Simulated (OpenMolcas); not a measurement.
# [AlH3]− (SMILES [AlH3-]): levels of theory compared

Wanted: a comparison of 3 runs (U-r2SCAN/3-21G, UM06-2X/3-21G, UPBE0/3-21G) of [AlH3]−. 

The results are computed with OpenMolcas 26.06.

1 further run of the same task is left out (set aside as unsound or not needed).

## (1) The system as given

[AlH3]− has 4 atoms, charge -1, and is taken as a doublet. SMILES: `[AlH3-]`. The shape comes from GFN2-xTB, which is rough for such elements, and wasn't checked as a minimum.

Bond lengths: Al1–H2 1.684 Å, Al1–H3 1.685 Å, Al1–H4 1.685 Å. Angles: H2–Al1–H3 101.1°, H2–Al1–H4 101.1°, H3–Al1–H4 101.1°.

## (2) A single-point energy at U-r2SCAN/3-21G (run 1)

File mol.xyz:

```xyz
4

Al    -0.161060     0.455350    -0.307260
H      0.471920     0.754070     1.224440
H     -1.350110    -0.683860     0.050500
H      1.039250    -0.525560    -0.967690
```

File calc.inp:

```
* AlH3 Kohn-Sham DFT

&gateway
  baslib=$CurrDir
  coord=mol.xyz
  basis=3-21G
  group=NoSym

&seward
  gridinput
  Grid=UltraFine
  End of Grid

&scf
  uhf
  charge=-1
  spin=2
  ksdft=2
  1.0 MGGA_X_R2SCAN
  1.0 MGGA_C_R2SCAN
  thresholds=1e-10 1e-07 1e-07 1e-05
  prorbitals=1 1
```

The basis set 3-21G is read from a file made from the Basis Set Exchange's data (not shown).

Command:

```sh
export MOLCAS_MEM=1860
pymolcas calc.inp > calc.log
```

Log:

```text
--- Start Module: gateway ---
[...]
--- Stop Module: gateway /rc=_RC_ALL_IS_WELL_ ---
--- Start Module: seward ---
[...]
      Basis functions           19
--- Stop Module: seward /rc=_RC_ALL_IS_WELL_ ---
--- Start Module: scf ---
[...]
       Convergence after  14 Iterations
[...]
::    Total KS-DFT energy                            -242.7936918516
[...]
      Total spin, S                                     0.5011559416
[...]
      Total electronic charge=   17.000000
      Total            charge=   -1.000000
[...]
      Dipole Moment (debye):
      Origin of the operator (angstrom)=   -0.1394    0.3942   -0.2660
                   X= -3.9374E-01               Y=  1.1165E+00               Z= -7.5115E-01           Total=  1.4021E+00
      Center of Charge (angstrom)
[...]
--- Stop Module: scf /rc=_RC_ALL_IS_WELL_ ---
[...]
```

Wall time 12 s (1 thread of Arm Neoverse N1, shared host); peak memory 0.37 GiB.

## (3) A single-point energy at UM06-2X/3-21G (run 2)

mol.xyz is that of step 2.

File calc.inp:

```
&GATEWAY
  BasLib=$CurrDir
  Coord=mol.xyz
  Basis=3-21G
  Group=NoSym

&SEWARD
  GridInput
  Grid=UltraFine
  End of Grid

&SCF
  UHF
  Charge=-1
  Spin=2
  KSDFT=M062X
  Thresholds=1e-10 1e-07 1e-07 1e-05
  PrOrbitals=1 1
```

The basis set 3-21G is read from a file made from the Basis Set Exchange's data (not shown).

Command:

```sh
export MOLCAS_MEM=1860
pymolcas calc.inp > calc.log
```

Log:

```text
--- Start Module: gateway ---
[...]
--- Stop Module: gateway /rc=_RC_ALL_IS_WELL_ ---
--- Start Module: seward ---
[...]
      Basis functions           19
--- Stop Module: seward /rc=_RC_ALL_IS_WELL_ ---
--- Start Module: scf ---
[...]
       Convergence after  13 Iterations
[...]
::    Total KS-DFT energy                            -242.7878142820
[...]
      Total spin, S                                     0.5011065254
[...]
      Total electronic charge=   17.000000
      Total            charge=   -1.000000
[...]
      Dipole Moment (debye):
      Origin of the operator (angstrom)=   -0.1394    0.3942   -0.2660
                   X= -4.6563E-01               Y=  1.3187E+00               Z= -8.8737E-01           Total=  1.6563E+00
      Center of Charge (angstrom)
[...]
--- Stop Module: scf /rc=_RC_ALL_IS_WELL_ ---
[...]
```

Run time: 11 s. Hardware: 1 thread of Arm Neoverse N1, shared host; peak memory 0.37 GiB.

## (4) The energy at UPBE0/3-21G (run 3)

mol.xyz is that of step 3.

File calc.inp:

```
&GATEWAY
 BasLib=$CurrDir
 Coord=mol.xyz
 Basis=3-21G
 Group=NoSym

&SEWARD
 GridInput
 Grid=UltraFine
 End of Grid

&SCF
 UHF
 Charge=-1
 Spin=2
 KSDFT=PBE0
 Thresholds=1e-10 1e-07 1e-07 1e-05
 PrOrbitals=1 1
```

The basis set 3-21G is read from a file made from the Basis Set Exchange's data (not shown).

Command:

```sh
export MOLCAS_MEM=1860
pymolcas calc.inp > calc.log
```

Log:

```text
--- Start Module: gateway ---
[...]
--- Stop Module: gateway /rc=_RC_ALL_IS_WELL_ ---
--- Start Module: seward ---
[...]
      Basis functions           19
--- Stop Module: seward /rc=_RC_ALL_IS_WELL_ ---
--- Start Module: scf ---
[...]
       Convergence after  13 Iterations
[...]
::    Total KS-DFT energy                            -242.7193242636
[...]
      Total spin, S                                     0.5005236913
[...]
      Total electronic charge=   17.000000
      Total            charge=   -1.000000
[...]
      Dipole Moment (debye):
      Origin of the operator (angstrom)=   -0.1394    0.3942   -0.2660
                   X= -4.0042E-01               Y=  1.1354E+00               Z= -7.6410E-01           Total=  1.4260E+00
      Center of Charge (angstrom)
[...]
--- Stop Module: scf /rc=_RC_ALL_IS_WELL_ ---
[...]
```

It took 8.1 s on 1 thread of Arm Neoverse N1, shared host; peak memory 0.37 GiB.

## (5) All runs side by side

| run | level | energy (Eh) | HOMO energy (eV) | LUMO energy (eV) | ⟨S²⟩ | wall time |
| --- | --- | --- | --- | --- | --- | --- |
| 1 | U-r2SCAN/3-21G | -242.793692 | 1.16 | 3.21 | 0.752 | 12 s |
| 2 | UM06-2X/3-21G | -242.787814 | -0.03 | 3.20 | 0.752 | 11 s |
| 3 | UPBE0/3-21G | -242.719324 | 0.55 | 3.55 | 0.751 | 8.1 s |

## (6) Outcome

| quantity | value |
| --- | --- |
| run 3: total energy | -242.71932 Eh |
| run 3: HOMO energy (highest over α and β) | 0.55 eV |
| run 3: LUMO energy (lowest over α and β) | 3.55 eV |
| run 3: ⟨S²⟩ | 0.751 |

Totals of different functionals can't be ranked against each other. In runs 1, 3 the HOMO lies above zero, so the outermost electron may be held by the basis alone. All runs together took 31 s, the longest 12 s.
